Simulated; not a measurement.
C4H8O can be A, `CC(C)C=O`, or B, `C1CCOC1`.

Calculated with an electronic-structure code (gas phase, PBE0-D4/def2-TZVP geometries, no zero-point term in ΔE). CCSD(T)/CBS adds triple-zeta CCSD(T) − MP2 to the extrapolated MP2 energy (def2 sets, frozen cores). Functionals use def2-TZVPP. B3LYP here is the variant with VWN-RPA as its local correlation; programs differ in this. One conformer a species, not always the lowest.

Question: Which is lower in electronic energy at CCSD(T)/CBS, and by how much? (Best estimate.)

Answer: The calculation gave: A, by 22.4 kJ/mol.

Question: Give E(B) − E(A) in kJ/mol with B2PLYP, PBE-D4, HF/def2-TZVPP, r2SCAN-D4, CCSD/def2-TZVPP, B3LYP, CCSD(T)/def2-SVP. (An estimate is asked.)

Answer: Computed: B2PLYP 30.6, PBE-D4 23.5, HF/def2-TZVPP 31.1, r2SCAN-D4 23.9, CCSD/def2-TZVPP 22.1, B3LYP 32.5, CCSD(T)/def2-SVP 37.4. None reverses the order clearly.

Question: Does the order hold for the free energy at 298.15 K (harmonic terms from PBE0-D4)? (Best estimate.)

Answer: the program gave: Yes: G(B) − G(A) = +38.5 kJ/mol, for one conformer each.

Largest T1 diagnostic: 0.012.

In def2-TZVPP, CCSD(T) changes the Hartree–Fock value by −7.0 kJ/mol (the triples alone add +2.0 kJ/mol) and MP2 changes it by −8.2 kJ/mol. At CCSD(T), def2-SVP lies +15.0 kJ/mol from the extrapolated value and def2-TZVPP +1.7 kJ/mol.

Wall-clock times of runs on species here (13 atoms): PBE-D4/def2-TZVPP single point (2 runs), 2 to 2.6 s each; r2SCAN-D4/def2-TZVPP single point (2 runs), 3.3 to 5 s each; PBE0-D4/def2-TZVP relaxation (2 runs), 21 to 29 s each; CCSD(T)/def2-TZVPP single point (2 runs), 1.7 to 3.5 min each. They ran on 4 threads of Arm Neoverse V1 or Intel Xeon Platinum 8375C. The hosts were shared with other jobs. The program was a development build.
